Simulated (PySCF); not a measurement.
One ligand Y is varied and pulled off as a radical: Ti(OCH3)3–Y. Isolated molecules, 0 K electronic values unless said otherwise. One relaxed conformer stands for each flexible species; it need not be the lowest. Multiplicities are imposed; where one is given, others were not computed. Strings in code marks are SMILES.

Method: PBE-D3(BJ)/def2-TZVP // TPSS-D3(BJ)/def2-SVP run with PySCF. 

| species | highest occupied spin orbital (eV) |
|---|---|
| Y = Cl | – |
| Y = SH ([Ti(OCH3)3(SH)]) | – |
| free radical NH2 (`[NH2]`) | … |
| free radical SH (`[SH]`) | -6.12 |

**Question.** Some entries are withheld; supply them.

**Answer.** 
- free radical NH2 (`[NH2]`), highest occupied spin orbital (eV): -7.17
